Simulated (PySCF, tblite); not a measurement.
Isomers of C6H5F. All values are computed: GFN2-xTB (tblite) harmonic vibrations without scaling, gas phase. The method is semi-empirical: single wavenumbers can be off by several per cent or more. One conformer each.

Electronic energies: PBE0/pcSseg-1 single points on the GFN2-xTB geometries (PySCF, gas phase).

```csv
SMILES,"electronic energy, lowest = 0 (kcal/mol)"
C=C=C=CC(=C)F,76.3
C#C[C@@H](F)C#CC,97.7
Fc1ccccc1,0.0
C#CCC#CCF,98.8
C#C[C@]1(F)[C@@H]2C[C@@H]21,100.5
C#CC(=C)C(=C)F,74.6
```

Q: How do GFN2-xTB zero-point energies change the relative energies?

A: 
```
                     SMILES  ZPE (kcal/mol)  of it from modes above 1550 cm⁻¹  electronic (kcal/mol)  with ZPE, lowest = 0 (kcal/mol)  lowest mode (cm⁻¹)  rings
                  Fc1ccccc1            56.2                              26.7                    0.0                              0.0                 222      1
             C#CC(=C)C(=C)F            52.7                              30.8                   74.6                             71.1                  56      0
              C=C=C=CC(=C)F            52.2                              30.1                   76.3                             72.3                  75      0
           C#C[C@@H](F)C#CC            52.4                              28.5                   97.7                             93.9                  28      0
                  C#CCC#CCF            52.8                              28.3                   98.8                             95.4                  13      0
C#C[C@]1(F)[C@@H]2C[C@@H]21            53.7                              26.0                  100.5                             98.0                 136      2
```

The zero-point energies span 4.0 kcal/mol, from `C=C=C=CC(=C)F` to `Fc1ccccc1`. The order is unchanged.

Q: And how do the electronic energies of GFN2-xTB itself compare?

A: `Fc1ccccc1` 0.0; `C#CC(=C)C(=C)F` 70.0; `C=C=C=CC(=C)F` 73.5; `C#C[C@@H](F)C#CC` 80.2; `C#CCC#CCF` 79.4; `C#C[C@]1(F)[C@@H]2C[C@@H]21` 85.8 kcal/mol, lowest = 0. Against the energies above, taken from the same isomer `Fc1ccccc1`, the largest difference is 19.4 kcal/mol.

Q: What do entropy and thermal enthalpy add at 298.15 K and 1 bar (rigid rotor, harmonic oscillator, one conformer each)?

A: 
```json
{"SMILES": "Fc1ccccc1", "point group": "C2v", "symmetry number": "2", "S (cal/(mol K))": "72.9", "H − H(0) (kcal/mol)": "3.96", "ZPE + H − H(0) − TS (kcal/mol)": "38.4"}
{"SMILES": "C#CC(=C)C(=C)F", "point group": "Cs", "symmetry number": "1", "S (cal/(mol K))": "84.3", "H − H(0) (kcal/mol)": "5.27", "ZPE + H − H(0) − TS (kcal/mol)": "32.8"}
{"SMILES": "C=C=C=CC(=C)F", "point group": "Cs", "symmetry number": "1", "S (cal/(mol K))": "85.5", "H − H(0) (kcal/mol)": "5.39", "ZPE + H − H(0) − TS (kcal/mol)": "32.1"}
{"SMILES": "C#C[C@@H](F)C#CC", "point group": "C1", "symmetry number": "1", "S (cal/(mol K))": "91.4", "H − H(0) (kcal/mol)": "5.88", "ZPE + H − H(0) − TS (kcal/mol)": "31.1"}
{"SMILES": "C#C[C@]1(F)[C@@H]2C[C@@H]21", "point group": "Cs", "symmetry number": "1", "S (cal/(mol K))": "79.3", "H − H(0) (kcal/mol)": "4.70", "ZPE + H − H(0) − TS (kcal/mol)": "34.7"}
```

Not tabulated: `C#CCC#CCF` (lowest mode only 13 cm⁻¹).

Wall-clock times with 12 atoms in the input, where recorded: PBE0/pcSseg-1 NMR shielding in PySCF (6 runs), 10 to 34 s each. They ran on one thread of Arm Neoverse N1 or Arm Neoverse V1 (where recorded). Each time covers all that its run computed. Some hosts were shared with other jobs.
